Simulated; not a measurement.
Input (PBE0/def2-TZVP):

Input:
```yaml
crystal:
  periodic: [false, false, false]
  atoms:
    - {symbol: Al, position_ang: [-0.00383302, 0.77670458, 0.02693831]}
    - {symbol: Cl, position_ang: [1.82205043, -0.28761349, -0.02117671]}
    - {symbol: Cl, position_ang: [-1.81911930, -0.30633707, 0.00057682]}
basis:
  gaussian:
    orbitals: def2-TZVP
hamiltonian:
  xc: {name: PBE0}
magnetization: {spin_polarized: true, initial_magnetization: 1}
```

Output:

```
Functional definition: PBE0
integrals: 0.04 GiB planned
815 factors; their error is unknown
mean field: 0.52 GiB planned
mean field evaluation 1: about -31633.4175 eV, gradient 1.4e1 eV
mean field evaluation 2: about -31633.3222 eV, gradient 1.6e1 eV
mean field evaluation 4: about -31634.5176 eV, gradient 6.3e-1 eV
mean field evaluation 8: about -31634.6105 eV, gradient 7.9e-2 eV
mean field evaluation 16: about -31634.6105 eV, gradient 3.1e-5 eV
mean field -31634.61049607 eV, -1162.5504930214 hartree, gradient 3.1e-5 eV, S^2 0.751943; 0 other end points of the search recorded, 0 dependent functions left out
reference -31634.61052243 eV, -1162.5504939901 hartree; 24, 23 occupied and 87, 88 virtual orbitals, 815 factors
Total energy: -31634.61052243 eV, -1162.5504939901 hartree
```

It need not be the lowest isomer of its formula.
